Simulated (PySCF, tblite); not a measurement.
# C₄H₁₁N: protonation, NMR shifts, part 2 of 2

tblite 0.8.0 and PySCF 2.14.0. Atoms count from 0. Earlier steps stand in the parts before.

## Step 10: Harmonic vibrations (C4H12N+): PBE0-D3(BJ)/def2-SVP

What the job is given:

```
{"job": {"xc": "PBE0", "basis": "def2-SVP", "d3": "d3bj", "grid": 2, "kind": "hessian"}, "charge": 1, "multiplicity": 1}
C      1.894417    -0.442362    -0.272145
C      0.765597     0.024671     0.634168
C     -0.498805     0.399139    -0.127332
C     -1.163943    -0.730733    -0.882623
N     -1.495096     0.959065     0.870302
H      2.803335    -0.615734     0.319517
H      1.651881    -1.386328    -0.780560
H      2.136254     0.310357    -1.037965
H      1.106963     0.902514     1.211454
H      0.524141    -0.765055     1.369106
H     -0.288334     1.239994    -0.808463
H     -2.093355    -0.409552    -1.377494
H     -0.489417    -1.087128    -1.672055
H     -1.383242    -1.586475    -0.223806
H     -2.358311     1.279883     0.413906
H     -1.101914     1.751011     1.394852
H     -1.761350     0.241764     1.558481
```

The program printed:

```text
coarse grid: 12848 points
cycle   1  E = -213.7001159314  dE =  4.931e-01  |g| = 3.725e-01  |ddm| = 3.718e+00
cycle   2  E = -213.7002221490  dE = -1.062e-04  |g| = 4.060e-01  |ddm| = 1.081e+00
cycle   3  E = -213.7419598711  dE = -4.174e-02  |g| = 4.115e-02  |ddm| = 4.281e-01
cycle   4  E = -213.7422455825  dE = -2.857e-04  |g| = 1.784e-02  |ddm| = 4.646e-02
cycle   5  E = -213.7423111086  dE = -6.553e-05  |g| = 3.976e-03  |ddm| = 1.497e-02
cycle   6  E = -213.7423147264  dE = -3.618e-06  |g| = 4.157e-04  |ddm| = 4.821e-03
final grid: 120288 points
cycle   7  E = -213.7684823705  dE = -3.539e-05  |g| = 8.572e-03  |ddm| = 2.781e-02
cycle   8  E = -213.7684777554  dE =  4.615e-06  |g| = 9.687e-03  |ddm| = 1.639e-02
cycle   9  E = -213.7685013210  dE = -2.357e-05  |g| = 3.116e-04  |ddm| = 8.612e-03
cycle  10  E = -213.7685013397  dE = -1.869e-08  |g| = 1.382e-04  |ddm| = 5.114e-04
cycle  11  E = -213.7685013441  dE = -4.333e-09  |g| = 2.967e-05  |ddm| = 1.440e-04
cycle  12  E = -213.7685013443  dE = -2.030e-10  |g| = 6.562e-06  |ddm| = 3.616e-05
cycle  13  E = -213.7685013443  dE = -1.052e-11  |g| = 1.700e-06  |ddm| = 7.307e-06
converged SCF energy = -213.7685013443

mode    cm-1
  1     105.6
  2     223.4
  3     229.2
  4     254.5
  5     268.3
  6     368.2
  7     420.6
  8     463.3
  9     782.8
 10     812.4
 11     892.8
 12     939.0
 13     963.1
 14     991.7
 15    1013.8
 16    1076.1
 17    1138.7
 18    1208.3
 19    1222.2
 20    1297.4
 21    1345.6
 22    1381.5
 23    1395.4
 24    1410.0
 25    1419.2
 26    1450.5
 27    1467.5
 28    1470.0
 29    1475.0
 30    1478.3
 31    1488.0
 32    1617.8
 33    1623.7
 34    3039.8
 35    3063.2
 36    3073.4
 37    3090.4
 38    3108.2
 39    3158.6
 40    3170.0
 41    3182.8
 42    3190.4
 43    3419.0
 44    3513.8
 45    3524.7
ZPE 432.022  H(298)-E 452.798  G(298)-E 353.877 kJ/mol  S 331.78 J/(mol K)
```

Wall time 6 min (1 thread of Arm Neoverse V1, shared host); peak memory 1.9 GiB.

Zero-point energy 432.02 kJ/mol (xTB gave 417.65).

## Step 11: Single point (C₄H₁₂N+): wB97X-D3(BJ)/def2-TZVP

Geometry: PBE0-D3(BJ)/def2-SVP.

The job, as its differences from that of step 10:

```diff
@@ -1,2 +1,2 @@
-{"job": {"xc": "PBE0", "basis": "def2-SVP", "d3": "d3bj", "grid": 2, "kind": "hessian"}, "charge": 1, "multiplicity": 1}
+{"job": {"kind": "sp", "xc": "wB97X", "basis": "def2-TZVP", "d3": "d3bj", "grid": 2}, "charge": 1, "multiplicity": 1}
 C      1.894417    -0.442362    -0.272145
```

The program printed:

```text
coarse grid: 12848 points
cycle   1  E = -214.3420668559  dE =  8.126e-01  |g| = 3.856e-01  |ddm| = 2.566e+00
cycle   2  E = -214.3736949714  dE = -3.163e-02  |g| = 2.810e-01  |ddm| = 7.233e-01
cycle   3  E = -214.3895442676  dE = -1.585e-02  |g| = 4.616e-02  |ddm| = 1.653e-01
cycle   4  E = -214.3900212507  dE = -4.770e-04  |g| = 9.549e-03  |ddm| = 6.528e-02
cycle   5  E = -214.3900421858  dE = -2.094e-05  |g| = 4.237e-03  |ddm| = 1.510e-02
cycle   6  E = -214.3900460460  dE = -3.860e-06  |g| = 5.259e-04  |ddm| = 4.900e-03
final grid: 120288 points
cycle   7  E = -214.3711303683  dE = -6.197e-05  |g| = 3.322e-03  |ddm| = 3.911e-02
cycle   8  E = -214.3711321098  dE = -1.741e-06  |g| = 2.109e-03  |ddm| = 5.375e-03
cycle   9  E = -214.3711330473  dE = -9.375e-07  |g| = 2.778e-04  |ddm| = 1.464e-03
cycle  10  E = -214.3711330720  dE = -2.468e-08  |g| = 8.794e-05  |ddm| = 6.001e-04
cycle  11  E = -214.3711330738  dE = -1.763e-09  |g| = 2.898e-05  |ddm| = 9.067e-05
converged SCF energy = -214.3711330738
```

Wall time 13 s (1 thread of Arm Neoverse V1, shared host); peak memory 0.77 GiB.

## Step 12: Single point (C4H11N): wB97X-D3(BJ)/def2-TZVP in chloroform

Geometry: PBE0-D3(BJ)/def2-SVP.

What the job is given:

```
{"job": {"kind": "sp", "xc": "wB97X", "basis": "def2-TZVP", "d3": "d3bj", "grid": 2, "solvent": "chloroform"}, "charge": 0, "multiplicity": 1}
C      1.872296    -0.452090    -0.279118
C      0.784487     0.066679     0.646300
C     -0.523001     0.448827    -0.045741
C     -1.196201    -0.736192    -0.720734
N     -1.430335     0.991323     0.952896
H      2.809359    -0.627840     0.270150
H      1.589908    -1.404470    -0.753347
H      2.091798     0.266658    -1.085598
H      1.159265     0.958479     1.180413
H      0.549296    -0.675216     1.428649
H     -0.266629     1.186203    -0.841651
H     -2.151008    -0.433593    -1.180149
H     -0.570502    -1.163418    -1.517551
H     -1.413836    -1.521084     0.020641
H     -2.297528     1.296641     0.515273
H     -1.023194     1.816838     1.389001
```

The program printed:

```text
final grid: 114920 points
cycle   1  E = -214.0050739189  dE = -3.472e-04  |g| = 1.107e-02  |ddm| = 1.221e-01
cycle   2  E = -214.0051071923  dE = -3.327e-05  |g| = 7.939e-03  |ddm| = 3.363e-02
cycle   3  E = -214.0051208132  dE = -1.362e-05  |g| = 1.816e-03  |ddm| = 8.666e-03
cycle   4  E = -214.0051226901  dE = -1.877e-06  |g| = 5.829e-04  |ddm| = 9.108e-03
cycle   5  E = -214.0051229195  dE = -2.294e-07  |g| = 1.848e-04  |ddm| = 3.250e-03
cycle   6  E = -214.0051229346  dE = -1.508e-08  |g| = 5.359e-05  |ddm| = 5.141e-04
cycle   7  E = -214.0051229372  dE = -2.647e-09  |g| = 1.148e-05  |ddm| = 3.089e-04
converged SCF energy = -214.0051229372
```

It took 12 s on 1 thread of Arm Neoverse V1, shared host; peak memory 0.88 GiB.

## Step 13: Single point (C4H12N+): wB97X-D3(BJ)/def2-TZVP in chloroform

Geometry: PBE0-D3(BJ)/def2-SVP.

What the job is given:

```
{"job": {"kind": "sp", "xc": "wB97X", "basis": "def2-TZVP", "d3": "d3bj", "grid": 2, "solvent": "chloroform"}, "charge": 1, "multiplicity": 1}
C      1.894417    -0.442362    -0.272145
C      0.765597     0.024671     0.634168
C     -0.498805     0.399139    -0.127332
C     -1.163943    -0.730733    -0.882623
N     -1.495096     0.959065     0.870302
H      2.803335    -0.615734     0.319517
H      1.651881    -1.386328    -0.780560
H      2.136254     0.310357    -1.037965
H      1.106963     0.902514     1.211454
H      0.524141    -0.765055     1.369106
H     -0.288334     1.239994    -0.808463
H     -2.093355    -0.409552    -1.377494
H     -0.489417    -1.087128    -1.672055
H     -1.383242    -1.586475    -0.223806
H     -2.358311     1.279883     0.413906
H     -1.101914     1.751011     1.394852
H     -1.761350     0.241764     1.558481
```

The program printed:

```text
final grid: 120288 points
cycle   1  E = -214.4547302891  dE = -1.819e-03  |g| = 1.823e-02  |ddm| = 2.795e-01
cycle   2  E = -214.4548619488  dE = -1.317e-04  |g| = 1.106e-02  |ddm| = 6.599e-02
cycle   3  E = -214.4548915258  dE = -2.958e-05  |g| = 3.215e-03  |ddm| = 1.459e-02
cycle   4  E = -214.4548964456  dE = -4.920e-06  |g| = 6.725e-04  |ddm| = 1.209e-02
cycle   5  E = -214.4548965895  dE = -1.439e-07  |g| = 2.768e-04  |ddm| = 1.625e-03
cycle   6  E = -214.4548966075  dE = -1.800e-08  |g| = 3.907e-05  |ddm| = 3.589e-04
cycle   7  E = -214.4548966083  dE = -8.014e-10  |g| = 8.077e-06  |ddm| = 2.080e-04
converged SCF energy = -214.4548966083
```

It took 13 s on 1 thread of Arm Neoverse V1, shared host; peak memory 0.92 GiB.

## Step 14: Protonation: wB97X-D3(BJ)/def2-TZVP

This step combines the energies above: geometries from PBE0-D3(BJ)/def2-SVP, zero-point and thermal terms from PBE0-D3(BJ)/def2-SVP.

What the job is given:

```
{"job": {"kind": "pa", "geom": {"xc": "PBE0", "basis": "def2-SVP", "d3": "d3bj", "grid": 1}, "hess": 1, "level": {"xc": "wB97X", "basis": "def2-TZVP", "d3": "d3bj", "solvents": ["chloroform"]}}, "charge": 0, "multiplicity": 1}
C      1.872296    -0.452090    -0.279118
C      0.784487     0.066679     0.646300
C     -0.523001     0.448827    -0.045741
C     -1.196201    -0.736192    -0.720734
N     -1.430335     0.991323     0.952896
H      2.809359    -0.627840     0.270150
H      1.589908    -1.404470    -0.753347
H      2.091798     0.266658    -1.085598
H      1.159265     0.958479     1.180413
H      0.549296    -0.675216     1.428649
H     -0.266629     1.186203    -0.841651
H     -2.151008    -0.433593    -1.180149
H     -0.570502    -1.163418    -1.517551
H     -1.413836    -1.521084     0.020641
H     -2.297528     1.296641     0.515273
H     -1.023194     1.816838     1.389001
```

Output (the driver's rows laid out field by field):

```text
protonation site by site, wB97X-D3(BJ)/def2-TZVP // PBE0-D3(BJ)/def2-SVP

row 1
  formula                 C4H12N
  charge                  1
  multiplicity            1
  smiles                  CC[C@@H](C)[NH3+]
  kept                    yes
  pieces                  1
  point_group             C1
  atom                    4
  element                 N
  electronic              973.25
  enthalpy                940.19
  free_energy             908.76
  solution                chloroform 1116.39
  share_gas               1.0
  share_solution          chloroform 1.0
```

Run time: 13 min. Hardware: 1 thread of Arm Neoverse V1, shared host; peak memory 0.92 GiB.

Energy given off on adding a proton (kJ/mol, gas phase, 298 K for the thermal columns):

```
site            product  electronic  enthalpy  free energy
  N4  CC[C@@H](C)[NH3+]       973.2     940.2        908.8
```

Free energies in a continuum (kJ/mol, same sign; the bare proton is left unsolvated, so these are no solution acidities or basicities): chloroform: N4 1116.4.

## Step 15: NMR shifts: GIAO PBE0/pcSseg-1

The job, as its differences from that of step 14:

```diff
@@ -1,2 +1,2 @@
-{"job": {"kind": "pa", "geom": {"xc": "PBE0", "basis": "def2-SVP", "d3": "d3bj", "grid": 1}, "hess": 1, "level": {"xc": "wB97X", "basis": "def2-TZVP", "d3": "d3bj", "solvents": ["chloroform"]}}, "charge": 0, "multiplicity": 1}
+{"job": {"kind": "nmr", "xc": "PBE0", "basis": "pcSseg-1", "pop": false}, "charge": 0, "multiplicity": 1}
 C      1.872296    -0.452090    -0.279118
```

With the program's defaults for keys left out, this is: GIAO PBE0/pcSseg-1 NMR shielding, non-relativistic, gas phase.

The program printed:

```text
coarse grid: 12232 points
cycle   1  E = -213.4298251685  dE =  2.523e-01  |g| = 4.547e-01  |ddm| = 3.234e+00
cycle   2  E = -213.4132805873  dE =  1.654e-02  |g| = 5.384e-01  |ddm| = 8.677e-01
cycle   3  E = -213.4827881309  dE = -6.951e-02  |g| = 3.242e-02  |ddm| = 4.748e-01
cycle   4  E = -213.4829274255  dE = -1.393e-04  |g| = 1.881e-02  |ddm| = 3.782e-02
cycle   5  E = -213.4830041093  dE = -7.668e-05  |g| = 3.596e-03  |ddm| = 1.822e-02
cycle   6  E = -213.4830068774  dE = -2.768e-06  |g| = 6.982e-04  |ddm| = 3.534e-03
final grid: 114920 points
cycle   7  E = -213.5115262837  dE = -3.198e-05  |g| = 9.038e-03  |ddm| = 2.453e-02
cycle   8  E = -213.5115172252  dE =  9.059e-06  |g| = 1.096e-02  |ddm| = 1.682e-02
cycle   9  E = -213.5115471659  dE = -2.994e-05  |g| = 3.979e-04  |ddm| = 9.232e-03
cycle  10  E = -213.5115471944  dE = -2.842e-08  |g| = 1.812e-04  |ddm| = 4.946e-04
cycle  11  E = -213.5115472017  dE = -7.330e-09  |g| = 3.783e-05  |ddm| = 1.724e-04
cycle  12  E = -213.5115472020  dE = -3.059e-10  |g| = 1.093e-05  |ddm| = 4.669e-05
converged SCF energy = -213.5115472020

GIAO shielding tensors (ppm)
atom      isotropic    diamagn.    paramagn.     s11        s22        s33       span
  0 C      171.959     246.689     -74.730    163.413    167.718    184.745     21.331
  1 C      149.924     247.083     -97.159    135.606    144.021    170.144     34.539
  2 C      133.467     244.202    -110.735    117.714    130.346    152.340     34.626
  3 C      162.041     247.614     -85.573    146.646    154.883    184.593     37.947
  4 N      207.634     313.543    -105.908    159.782    220.267    242.854     83.073
  5 H       30.217      28.138       2.079     25.654     27.446     37.550     11.896
  6 H       30.343      30.051       0.292     25.478     29.835     35.717     10.238
  7 H       30.585      29.802       0.784     26.521     28.403     36.832     10.311
  8 H       30.063      31.625      -1.563     24.973     30.166     35.049     10.076
  9 H       30.225      31.124      -0.899     26.775     29.440     34.460      7.685
 10 H       28.575      32.363      -3.788     24.631     27.919     33.175      8.544
 11 H       30.376      29.998       0.378     26.329     28.100     36.699     10.370
 12 H       30.066      30.727      -0.661     25.054     29.621     35.523     10.469
 13 H       30.566      30.021       0.545     27.288     28.386     36.025      8.737
 14 H       30.914      31.240      -0.326     23.731     28.484     40.527     16.797
 15 H       30.937      31.634      -0.697     23.886     28.792     40.133     16.247
```

Run time: 11 s. Hardware: 1 thread of Arm Neoverse V1, shared host; peak memory 0.76 GiB.

The references, computed at this level on geometries of the same kind, shield at (ppm): 1H TMS 31.27, 13C TMS 184.4, 15N NH3 265.7. Their shielding less the atom's gives the shift. The references are single molecules in the gas phase, so shifts against H2O, NH3, PH3, H3PO4 or CFCl3 are not on the usual liquid scales and can be off by tens of ppm. Atoms listed in one row are averaged.

```
        atoms                        environment  σ (ppm)  δ (ppm)  δ scaled to CDCl3
           C2                 sp3 CH bonded to N    133.5     50.9               49.0
           C1                            sp3 CH2    149.9     34.5               33.0
           C3                      methyl carbon    162.0     22.4               21.2
           C0                      methyl carbon    172.0     12.4               11.6
          H10  hydrogen on an sp3 CH bonded to N    28.57     2.69               2.77
           H8             hydrogen on an sp3 CH2    30.06     1.20               1.36
           H9             hydrogen on an sp3 CH2    30.23     1.04               1.20
H11, H12, H13        hydrogen on a methyl carbon    30.34     0.93               1.10
   H5, H6, H7        hydrogen on a methyl carbon    30.38     0.89               1.06
     H14, H15      hydrogen on an amine nitrogen    30.93     0.34                  –
           N4                     amine nitrogen    207.6     58.0                  –
```

The scaled column applies a straight-line fit of computed shieldings to shifts measured in CDCl3 (root-mean-square error 0.21 ppm for H, 2.0 ppm for C).

## Step 16: NMR shifts (C₄H₁₂N+): GIAO PBE0/pcSseg-1

What the job is given:

```
{"job": {"kind": "nmr", "xc": "PBE0", "basis": "pcSseg-1", "pop": false}, "charge": 1, "multiplicity": 1}
C      1.894417    -0.442362    -0.272145
C      0.765597     0.024671     0.634168
C     -0.498805     0.399139    -0.127332
C     -1.163943    -0.730733    -0.882623
N     -1.495096     0.959065     0.870302
H      2.803335    -0.615734     0.319517
H      1.651881    -1.386328    -0.780560
H      2.136254     0.310357    -1.037965
H      1.106963     0.902514     1.211454
H      0.524141    -0.765055     1.369106
H     -0.288334     1.239994    -0.808463
H     -2.093355    -0.409552    -1.377494
H     -0.489417    -1.087128    -1.672055
H     -1.383242    -1.586475    -0.223806
H     -2.358311     1.279883     0.413906
H     -1.101914     1.751011     1.394852
H     -1.761350     0.241764     1.558481
```

Level: GIAO PBE0/pcSseg-1 NMR shielding, non-relativistic, gas phase.

The program printed:

```text
coarse grid: 12848 points
cycle   1  E = -213.8066483264  dE =  5.299e-01  |g| = 3.898e-01  |ddm| = 3.256e+00
cycle   2  E = -213.8049425918  dE =  1.706e-03  |g| = 4.308e-01  |ddm| = 9.394e-01
cycle   3  E = -213.8508187177  dE = -4.588e-02  |g| = 4.375e-02  |ddm| = 3.855e-01
cycle   4  E = -213.8511191958  dE = -3.005e-04  |g| = 1.912e-02  |ddm| = 3.863e-02
cycle   5  E = -213.8511905850  dE = -7.139e-05  |g| = 4.316e-03  |ddm| = 1.239e-02
cycle   6  E = -213.8511946381  dE = -4.053e-06  |g| = 4.586e-04  |ddm| = 3.974e-03
final grid: 120288 points
cycle   7  E = -213.8780894001  dE = -3.867e-05  |g| = 9.065e-03  |ddm| = 2.537e-02
cycle   8  E = -213.8780834538  dE =  5.946e-06  |g| = 1.044e-02  |ddm| = 1.430e-02
cycle   9  E = -213.8781098422  dE = -2.639e-05  |g| = 3.337e-04  |ddm| = 7.595e-03
cycle  10  E = -213.8781098611  dE = -1.886e-08  |g| = 1.623e-04  |ddm| = 4.405e-04
cycle  11  E = -213.8781098668  dE = -5.785e-09  |g| = 3.385e-05  |ddm| = 1.399e-04
cycle  12  E = -213.8781098671  dE = -2.516e-10  |g| = 7.215e-06  |ddm| = 3.026e-05
converged SCF energy = -213.8781098671

GIAO shielding tensors (ppm)
atom      isotropic    diamagn.    paramagn.     s11        s22        s33       span
  0 C      173.180     246.128     -72.948    165.220    168.807    185.513     20.294
  1 C      152.704     250.676     -97.972    137.321    150.812    169.980     32.659
  2 C      125.187     251.994    -126.807     96.802    123.484    155.273     58.471
  3 C      166.477     248.547     -82.070    153.804    159.937    185.691     31.887
  4 N      189.377     320.126    -130.749    163.683    181.912    222.535     58.851
  5 H       29.390      27.161       2.229     24.536     26.315     37.319     12.782
  6 H       29.897      29.406       0.491     24.870     29.006     35.815     10.945
  7 H       30.072      29.080       0.992     25.592     27.718     36.904     11.312
  8 H       29.503      31.827      -2.324     24.276     29.169     35.064     10.788
  9 H       29.808      32.108      -2.299     25.694     29.283     34.448      8.754
 10 H       27.914      33.042      -5.129     24.936     26.965     31.840      6.904
 11 H       29.713      29.162       0.552     25.281     27.038     36.821     11.540
 12 H       28.909      29.638      -0.729     23.523     27.964     35.239     11.716
 13 H       30.087      30.188      -0.101     26.489     27.650     36.120      9.632
 14 H       26.866      27.855      -0.989     20.663     22.849     37.085     16.422
 15 H       26.933      29.004      -2.071     20.847     23.245     36.707     15.860
 16 H       27.335      29.695      -2.360     22.551     24.087     35.368     12.816
```

Wall time 12 s (1 thread of Arm Neoverse V1, shared host); peak memory 0.77 GiB.

The references, computed at this level on geometries of the same kind, shield at (ppm): 1H TMS 31.27, 13C TMS 184.4, 15N NH3 265.7. Their shielding less the atom's gives the shift. The references are single molecules in the gas phase, so shifts against H2O, NH3, PH3, H3PO4 or CFCl3 are not on the usual liquid scales and can be off by tens of ppm. Atoms listed in one row are averaged.

```
        atoms                        environment  σ (ppm)  δ (ppm)
           C2                 sp3 CH bonded to N    125.2     59.2
           C1                            sp3 CH2    152.7     31.7
           C3                      methyl carbon    166.5     17.9
           C0                      methyl carbon    173.2     11.2
H14, H15, H16   hydrogen on an ammonium nitrogen    27.04     4.22
          H10  hydrogen on an sp3 CH bonded to N    27.91     3.35
           H8             hydrogen on an sp3 CH2    29.50     1.76
H11, H12, H13        hydrogen on a methyl carbon    29.57     1.70
   H5, H6, H7        hydrogen on a methyl carbon    29.79     1.48
           H9             hydrogen on an sp3 CH2    29.81     1.46
           N4                  ammonium nitrogen    189.4     76.3
```

## Step 17: Spectra of the species

What the job is given:

```
{"job": {"kind": "pa", "geom": {"xc": "PBE0", "basis": "def2-SVP", "d3": "d3bj", "grid": 1}, "hess": 1, "level": {"xc": "wB97X", "basis": "def2-TZVP", "d3": "d3bj", "solvents": ["chloroform"]}, "spectra": true}, "charge": 0, "multiplicity": 1}
C      1.872296    -0.452090    -0.279118
C      0.784487     0.066679     0.646300
C     -0.523001     0.448827    -0.045741
C     -1.196201    -0.736192    -0.720734
N     -1.430335     0.991323     0.952896
H      2.809359    -0.627840     0.270150
H      1.589908    -1.404470    -0.753347
H      2.091798     0.266658    -1.085598
H      1.159265     0.958479     1.180413
H      0.549296    -0.675216     1.428649
H     -0.266629     1.186203    -0.841651
H     -2.151008    -0.433593    -1.180149
H     -0.570502    -1.163418    -1.517551
H     -1.413836    -1.521084     0.020641
H     -2.297528     1.296641     0.515273
H     -1.023194     1.816838     1.389001
```

The program printed:

```text
nmr CC[C@@H](C)N +0: GIAO PBE0/pcSseg-1 NMR shielding, non-relativistic, gas phase
nmr CC[C@@H](C)[NH3+] +1: GIAO PBE0/pcSseg-1 NMR shielding, non-relativistic, gas phase
```

Wall time 23 s (1 thread of Arm Neoverse V1, shared host); peak memory 0.77 GiB.

This step only lists the spectra that were run on the species above.

## Step 18: Outcome

The summary covers parts 1 to 2.

| quantity | value |
| --- | --- |
| strongest single infrared mode (GFN2-xTB) | 2761 cm⁻¹, 133 km/mol |
| zero-point energy (GFN2-xTB) | 92.2 kcal/mol |
| point group | C1 |
| rotational constants (main isotopes) | 7.62, 3.45, 2.63 GHz |
| proton affinity (−ΔH), N4 (wB97X-D3(BJ)/def2-TZVP) | 940.2 kJ/mol |
| 13C shifts against TMS (PBE0/pcSseg-1) | 50.9, 34.5, 22.4, 12.4 ppm |
| 1H shifts against TMS (PBE0/pcSseg-1, means over atoms taken as alike) | 2.69, 1.20, 1.04, 0.93, 0.89, 0.34 ppm |
| 15N shifts against NH3 (PBE0/pcSseg-1) | 58.0 ppm |

**Reading.** All 42 modes are real, so the xTB geometry is a minimum. The strongest single mode, at 2761 cm⁻¹, moves mainly H10. GFN2-xTB is a fitted tight-binding method: band positions and strengths are rough. Its intensities can rank the bands wrongly. Relaxing lowered the energy by 0.038 eV in 4 steps; the close pair that moved most is C3–H13, from 1.086 to 1.101 Å (PBE0/def2-SVP). The proton affinity (−ΔH) at N4 is 940.2 kJ/mol at wB97X-D3(BJ)/def2-TZVP; zero-point and thermal terms move it by -33.0 kJ/mol from the electronic value. C2 (sp3 CH bonded to N) lies farthest downfield among carbon, at 50.9 ppm; pulled downfield by the heteroatom. H10 (hydrogen on an sp3 CH bonded to N) lies farthest downfield among hydrogen, at 2.69 ppm; its carbon carries N, an electronegative neighbour. At PBE0/pcSseg-1: The widest tensor belongs to N4: span 83 ppm, with a paramagnetic part of -106 ppm.
